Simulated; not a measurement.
Input file:

```yaml
crystal:
  periodic: [false, false, false]
  atoms:
    - {symbol: N, position_ang: [0.000000, 0.000000, 0.000000]}
    - {symbol: S, position_ang: [0.000000, 0.000000, 1.485600]}
basis:
  gaussian: {orbitals: def2-SVP}
magnetization: {spin_polarized: true, initial_magnetization: 1}
hamiltonian: {xc: {name: B3LYP}}
correlation: {method: ccsdt_q_b, electrons: valence}
scf: {lower_state_search: light}
output: {forces: true}
```

```sh
$ dft run in.yaml --threads 1 --pin off --events-out ev --progress --plain --max-ram 2393MiB
```

Output:

```
518 factors; integrals over basis functions are off by at most 2.5e-7 eV
mean field evaluation 1: about -12312.1525 eV, gradient 3.8e1 eV
mean field evaluation 2: about -12312.1921 eV, gradient 3.8e1 eV
mean field evaluation 4: about -12318.6624 eV, gradient 3.4e0 eV
mean field evaluation 8: about -12318.7489 eV, gradient 9.2e-2 eV
mean field evaluation 16: about -12318.7492 eV, gradient 5.5e-5 eV
mean field -12318.74920438 eV, -452.7056833127 hartree, gradient 6.5e-6 eV, S^2 0.755026; 0 other end points of the search recorded, 0 dependent functions left out
6 core orbitals not correlated: weight in the atoms' cores, before any rotation towards them, 1.000 or more for the frozen orbitals, at most 0.000 for the correlated occupied ones
reference -12291.82629834 eV, -451.7162847648 hartree; 6, 5 occupied and 20, 21 virtual orbitals, 518 factors
second order -8.06491513 eV of doubles, -0.24439172 eV of singles
cycle   1  -7.68979461 eV  change    6.1e-1 eV  update   1.2e-1
cycle   2  -8.28881791 eV  change   -6.0e-1 eV  update   7.4e-2
cycle   3  -8.55057616 eV  change   -2.6e-1 eV  update   2.0e-2
cycle   4  -8.57371817 eV  change   -2.3e-2 eV  update   8.8e-3
cycle   5  -8.56174640 eV  change    1.2e-2 eV  update   4.4e-3
cycle   6  -8.56532772 eV  change   -3.6e-3 eV  update   2.2e-3
cycle   7  -8.56755503 eV  change   -2.2e-3 eV  update   1.5e-3
cycle   8  -8.56715099 eV  change    4.0e-4 eV  update   9.0e-4
cycle   9  -8.56714863 eV  change    2.4e-6 eV  update   4.9e-4
cycle  10  -8.56709290 eV  change    5.6e-5 eV  update   1.9e-4
cycle  11  -8.56734854 eV  change   -2.6e-4 eV  update   8.9e-5
cycle  12  -8.56738530 eV  change   -3.7e-5 eV  update   3.0e-5
cycle  13  -8.56742800 eV  change   -4.3e-5 eV  update   1.4e-5
cycle  14  -8.56741909 eV  change    8.9e-6 eV  update   6.8e-6
cycle  15  -8.56741570 eV  change    3.4e-6 eV  update   3.6e-6
cycle  16  -8.56741443 eV  change    1.3e-6 eV  update   1.9e-6
cycle  17  -8.56741626 eV  change   -1.8e-6 eV  update   8.4e-7
cycle  18  -8.56741711 eV  change   -8.5e-7 eV  update   4.5e-7
perturbative correction -0.04988341 eV, -0.0018331814 hartree
the calculation of the forces begins
Total energy: -12300.44359886 eV, -452.0329647178 hartree
Atom 0 at     0.000000     0.000000     0.000000 Å, force     0.000000     0.000000    -2.204129 eV/Å
Atom 1 at     0.000000     0.000000     1.485600 Å, force     0.000000    -0.000000     2.204129 eV/Å
Dipole moment:    -0.000000     0.000000     0.397042 e Å
```

Forces (eV/Å):
```
N    0.000  0.000 -2.204
S    0.000  0.000  2.204
```

Ran on 1 thread of AMD EPYC 9R45, shared host: 28 s wall, 0.73 GiB peak host memory.
